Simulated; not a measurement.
**Al2B⁺, triplet: the ladder up to full CI**

Geometry: that of the Al2B, quartet, kept fixed.

```yaml
atoms:
  - { symbol: Al, position_ang: [0.0000, -0.2442, 1.4757] }
  - { symbol: B, position_ang: [0.0000, 1.2191, 0.0000] }
  - { symbol: Al, position_ang: [0.0000, -0.2442, -1.4757] }
```

Basis 6-31G. Only valence electrons are correlated (noble-gas cores frozen), which leaves 8 electrons in 24 orbitals. R marks a restricted (for open shells ROHF) determinant, U an unrestricted one. Active spaces: valence = (8e, 12o) chosen from the atoms' valence shells.

Full CI is exact within this basis and frozen core; it isn't the basis-set limit. The frozen core follows each run's orbitals, which can shift R against U totals by a few meV.

Unrestricted rows (U) aren't spin-pure: their determinants' ⟨S²⟩ exceeds S(S+1) by up to 0.24, so they mix in states of higher spin. HF rows: RHF is the determinant under the cluster runs. Coupled cluster chose its determinant by a search with trial CCSD, here up to 0.49 eV above the lowest Hartree–Fock solution of its kind, and MP2 stands on that determinant too. For open shells CISD is restricted-active-space CI with the open shells as a complete middle space.

* UHF ⟨S²⟩: 2.721
* ⟨S²⟩ of the determinant under UCCSD: 2.242
* T1 diagnostic (RCCSD): 0.0957
* largest doubles amplitude (RCCSD): 0.181
* T1 diagnostic (UCCSD): 0.0662

```tsv
level	E − E(RHF) (eV)
RMP2	-2.8549
UMP2	-2.9046
RCCSD	-4.0203
UCCSD	-4.0314
RCCSD(T)	-4.2475
UCCSD(T)	-4.2545
```

Question: Estimate how far full CI in 6-31G lies from RCCSD(T). The table doesn't fix it; the size of (T) and the diagnostics are the guide.

Answer: Full CI in 6-31G lies 9.4 kJ/mol below RCCSD(T), which is 43 % of the (T) step (-21.9 kJ/mol). T1 is raised, a doubles amplitude is large, and the rest is a large part of (T). The miss exceeds 1 kcal/mol.

The other levels:

```json
{"level": "CISD", "E − E(full CI) (kJ/mol)": "70.2", "share of correlation (%)": "83.25", "wall time": "1.7 s"}
{"level": "BCCD(T)", "E − E(full CI) (kJ/mol)": "8.7", "share of correlation (%)": "97.94", "wall time": "7 s"}
{"level": "RCCSDT", "E − E(full CI) (kJ/mol)": "3.1", "share of correlation (%)": "99.25", "wall time": "–"}
{"level": "UCCSDT", "E − E(full CI) (kJ/mol)": "2.8", "share of correlation (%)": "99.32", "wall time": "–"}
{"level": "RCCSDT(Q)", "E − E(full CI) (kJ/mol)": "0.5", "share of correlation (%)": "99.88", "wall time": "14 s"}
{"level": "UCCSDT(Q)", "E − E(full CI) (kJ/mol)": "0.3", "share of correlation (%)": "99.93", "wall time": "18 s"}
{"level": "RCCSDTQ", "E − E(full CI) (kJ/mol)": "0.3", "share of correlation (%)": "99.93", "wall time": "26 s (H100)"}
{"level": "UCCSDTQ", "E − E(full CI) (kJ/mol)": "0.2", "share of correlation (%)": "99.94", "wall time": "56 s (H100)"}
{"level": "CASSCF (valence space)", "E − E(full CI) (kJ/mol)": "59.0", "share of correlation (%)": "85.92", "wall time": "–"}
{"level": "NEVPT2 (valence space)", "E − E(full CI) (kJ/mol)": "15.6", "share of correlation (%)": "96.28", "wall time": "16 s (H100)"}
{"level": "MRCISD (valence space)", "E − E(full CI) (kJ/mol)": "1.7", "share of correlation (%)": "99.59", "wall time": "–"}
{"level": "MRCISD+Q (valence space)", "E − E(full CI) (kJ/mol)": "0.5", "share of correlation (%)": "99.88", "wall time": "61 s (H100)"}
```

The correlation energy at full CI, counted from RHF, is -4.345 eV. That run took 9.5 s on 2 threads of AMD EPYC 7R13 with a shared H100 80 GB, shared host over 28,223,680 determinants.

Run but not shown, since their state, orbitals or frozen core can't be matched to the reference's or they repeat it: UHF.

Times hold each run's SCF and search for its determinant on a shared host, so for small cases they say little of a method's own cost; rows without a card ran on 1 thread of AMD EPYC 7R13.

The full-CI state has the irrep B1 of C2v, in the program's axes.

Natural occupations of full CI about the gap: 1.956 1.869 1.766 0.968 0.965 0.187 0.095 0.048 0.042 0.032; effectively unpaired electrons, Σ n²(2−n)², 2.41.
